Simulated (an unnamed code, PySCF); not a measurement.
Gas-phase reaction (SMILES): c1ccoc1 + 4 C (CH4) + O (H2O) → 2 C=C (C2H4) [ethene] + CC (C2H6) + 2 CO (CH4O); bond separation energy.

Each molecule is optimised on its own at B3LYP-D3(BJ)/def2-TZVP (unnamed code). Correlated levels leave the core frozen unless marked. No spin-orbit coupling. No relativistic terms. CBS(X,Y): correlation extrapolated as X^-3; Hartree-Fock from the larger set. [CCSD(T)-MP2]/basis is that difference in the basis named. Unstable Hartree-Fock reference: c1ccoc1. Thermal terms are rigid-rotor harmonic-oscillator values from B3LYP-D3(BJ) frequencies (PySCF) at 298.15 K and 1 atm. 1 Eh = 627.5095 kcal/mol.

| species | E, RI-MP2/CBS(cc-pVTZ,cc-pVQZ)+[CCSD(T)-MP2]/cc-pVTZ (unnamed code) (Eh) | E, wB97X-V/def2-TZVPD (unnamed code) (Eh) | H - E (Eh) | G - E (Eh) |
|---|---|---|---|---|
| c1ccoc1 | -229.75000 | -230.04161 | 0.07449 | 0.04423 |
| C (CH4) | -40.46125 | -40.51531 | 0.04840 | 0.02728 |
| C=C (C2H4) | -78.47961 | -78.58890 | 0.05494 | 0.03009 |
| CC (C2H6) | -79.71807 | -79.82947 | 0.07887 | 0.05302 |
| CO (CH4O) | -115.61425 | -115.73216 | 0.05533 | 0.02827 |
| O (H2O) | -76.37659 | -76.43464 | 0.02495 | 0.00353 |

Question: Work out ΔE and ΔH, ΔG, ΔS and the equilibrium constant at 298.15 K at the first level, then ΔH at the second.

Answer: 
1. ΔE = [2×(-78.47961) + (-79.71807) + 2×(-115.61425)] - [(-229.75000) + 4×(-40.46125) + (-76.37659)] = 0.06580 Eh = 41.3 kcal/mol at RI-MP2/CBS(cc-pVTZ,cc-pVQZ)+[CCSD(T)-MP2]/cc-pVTZ.
2. The terms H - E add up to 0.00637 Eh, so ΔH = (0.06580 + (0.00637))×627.5095 = 45.3 kcal/mol.
3. The terms G - E add up to 0.01286 Eh, so ΔG = 49.4 kcal/mol, and ΔS = (0.00637 - (0.01286))×627509.5/298.15 = -13.7 cal/(mol K).
4. log10 K = -ΔG/(RT ln 10) = -36.2, with RT ln 10 = 1.3642 kcal/mol.
5. At wB97X-V/def2-TZVPD the same steps give ΔE = 41.4 and ΔH = 45.4 kcal/mol, a shift of +0.1 from the first level.
6. Tabulated enthalpies of formation (c1ccoc1 -8.3 kcal/mol, G2/97 table; C (CH4) -17.8 kcal/mol, ATcT 1.112; C=C (C2H4) 12.6 kcal/mol, ATcT 1.112; CC (C2H6) -20.0 kcal/mol, ATcT 1.112; CO (CH4O) -48.0 kcal/mol, ATcT 1.112; O (H2O) -57.8 kcal/mol, ATcT 1.112) give ΔH = 46.5, so the errors are -1.2 and -1.1 kcal/mol; the tables hold anharmonic motion, scalar relativity, which both levels lack, and core correlation, which the frozen-core level lacks. G2/97 and CRC values are older and not checked against later work.
